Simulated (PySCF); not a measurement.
Isomers of C6H8.

All values: PBE0/pcSseg-1 (PySCF) at GFN2-xTB geometries, gas phase, one conformer each. Dipoles and anisotropies that the point group forbids are given as zero.

(1) Rank by the lowest IAO charge on any atom, lowest value first.
A. `CC1=CCC=C1`
B. `[CH:1]#[C:2][CH:3]1[CH2:4][CH2:5][CH2:6]1` with C2–C3–C4–C5 130°, C3–C4–C5–C6 -11°, C4–C5–C6–C3 11°, C2–C3–C6–C5 -130° (ethynylcyclobutane)
C. `[CH2:1]=[CH:2][C@@H:3]1[CH2:4][C:5]1=[CH2:6]` with C1–C2–C3–C4 -147°
D. `[CH2:1]=[CH:2]/[CH:3]=[CH:4]/[CH:5]=[CH2:6]` with C1–C2–C3–C4 180°, C3–C4–C5–C6 180° (hexatriene)

(2) Rank by the lowest Hirshfeld charge on any atom, highest value first.
A. `[CH:1]#[C:2][CH:3]1[CH2:4][CH2:5][CH2:6]1` with C2–C3–C4–C5 130°, C3–C4–C5–C6 -11°, C4–C5–C6–C3 11°, C2–C3–C6–C5 -130° (ethynylcyclobutane)
B. 1,4-cyclohexadiene, `C1C=CCC=C1`
C. `[CH2:1]=[CH:2]/[CH:3]=[CH:4]/[CH:5]=[CH2:6]` with C1–C2–C3–C4 180°, C3–C4–C5–C6 180° (hexatriene)
D. `[CH2:1]=[CH:2][C@@H:3]1[CH2:4][C:5]1=[CH2:6]` with C1–C2–C3–C4 -147°

(3) Rank by HOMO energy, highest first.
A. `[CH:1]1=[CH:2][CH:3]1[CH:4]1[CH2:5][CH2:6]1` with C2–C3–C4–C5 115°
B. `[CH:1]#[C:2][CH:3]1[CH2:4][CH2:5][CH2:6]1` with C2–C3–C4–C5 130°, C3–C4–C5–C6 -11°, C4–C5–C6–C3 11°, C2–C3–C6–C5 -130°
C. `[CH2:1]=[CH:2][C@@H:3]1[CH2:4][C:5]1=[CH2:6]` with C1–C2–C3–C4 -147°
D. 1,4-cyclohexadiene (`C1=CCC=CC1`)
E. `[CH2:1]=[CH:2]/[CH:3]=[CH:4]/[CH:5]=[CH2:6]` with C1–C2–C3–C4 180°, C3–C4–C5–C6 180°

Results:

(1) A (-0.428 e), C (-0.334 e), D (-0.314 e), B (-0.268 e).

(2) B (-0.070 e), C (-0.097 e), D (-0.114 e), A (-0.133 e).

(3) E (-6.26 eV), D (-6.70 eV), C (-7.03 eV), A (-7.23 eV), B (-7.55 eV).

All values together:

```json
{"SMILES": "C1=CCC=CC1", "μ (D)": "0.00", "HOMO (eV)": "-6.70", "LUMO (eV)": "0.46", "lowest IAO charge (e)": "-0.273 (C)", "highest IAO charge (e)": "+0.149 (H)", "lowest Hirshfeld charge (e)": "-0.070 (C)", "highest Hirshfeld charge (e)": "+0.044 (H)"}
{"SMILES": "C=C/C=C/C=C", "μ (D)": "0.00", "HOMO (eV)": "-6.26", "LUMO (eV)": "-1.39", "lowest IAO charge (e)": "-0.314 (C)", "highest IAO charge (e)": "+0.155 (H)", "lowest Hirshfeld charge (e)": "-0.097 (C)", "highest Hirshfeld charge (e)": "+0.048 (H)"}
{"SMILES": "CC1=CCC=C1", "μ (D)": "0.17", "HOMO (eV)": "-6.18", "LUMO (eV)": "-0.28", "lowest IAO charge (e)": "-0.428 (C)", "highest IAO charge (e)": "+0.166 (H)", "lowest Hirshfeld charge (e)": "-0.118 (C)", "highest Hirshfeld charge (e)": "+0.054 (H)"}
{"SMILES": "C1=CCCC=C1", "μ (D)": "0.48", "HOMO (eV)": "-6.18", "LUMO (eV)": "-0.66", "lowest IAO charge (e)": "-0.264 (C)", "highest IAO charge (e)": "+0.149 (H)", "lowest Hirshfeld charge (e)": "-0.068 (C)", "highest Hirshfeld charge (e)": "+0.045 (H)"}
{"SMILES": "C#CC1CCC1", "μ (D)": "0.87", "HOMO (eV)": "-7.55", "LUMO (eV)": "1.07", "lowest IAO charge (e)": "-0.268 (C)", "highest IAO charge (e)": "+0.198 (H)", "lowest Hirshfeld charge (e)": "-0.133 (C)", "highest Hirshfeld charge (e)": "+0.086 (H)"}
{"SMILES": "C=C[C@@H]1CC1=C", "μ (D)": "0.39", "HOMO (eV)": "-7.03", "LUMO (eV)": "-0.01", "lowest IAO charge (e)": "-0.334 (C)", "highest IAO charge (e)": "+0.162 (H)", "lowest Hirshfeld charge (e)": "-0.114 (C)", "highest Hirshfeld charge (e)": "+0.055 (H)"}
{"SMILES": "CC=C=C=CC", "μ (D)": "0.00", "HOMO (eV)": "-6.37", "LUMO (eV)": "-1.05", "lowest IAO charge (e)": "-0.418 (C)", "highest IAO charge (e)": "+0.161 (H)", "lowest Hirshfeld charge (e)": "-0.111 (C)", "highest Hirshfeld charge (e)": "+0.052 (H)"}
{"SMILES": "C1=CC1C1CC1", "μ (D)": "0.49", "HOMO (eV)": "-7.23", "LUMO (eV)": "0.10", "lowest IAO charge (e)": "-0.299 (C)", "highest IAO charge (e)": "+0.171 (H)", "lowest Hirshfeld charge (e)": "-0.096 (C)", "highest Hirshfeld charge (e)": "+0.071 (H)"}
```

Conformers: `[CH2:1]=[CH:2]/[CH:3]=[CH:4]/[CH:5]=[CH2:6]` with C1–C2–C3–C4 180°, C3–C4–C5–C6 180°; `[CH:1]1=[CH:2][CH2:3][CH2:4][CH:5]=[CH:6]1` with C1–C2–C3–C4 -31°, C2–C3–C4–C5 44°, C3–C4–C5–C6 -31°, C2–C1–C6–C5 14°; `[CH:1]#[C:2][CH:3]1[CH2:4][CH2:5][CH2:6]1` with C2–C3–C4–C5 130°, C3–C4–C5–C6 -11°, C4–C5–C6–C3 11°, C2–C3–C6–C5 -130°; `[CH2:1]=[CH:2][C@@H:3]1[CH2:4][C:5]1=[CH2:6]` with C1–C2–C3–C4 -147°; `[CH:1]1=[CH:2][CH:3]1[CH:4]1[CH2:5][CH2:6]1` with C2–C3–C4–C5 115°.

Cost: 8 timed runs behind this (PBE0/pcSseg-1 NMR shielding; inputs of 14 atoms) needed 12 to 24 s of wall time each (median 17 s), on one thread of Arm Neoverse V1 (where recorded). Some hosts were shared with other jobs.
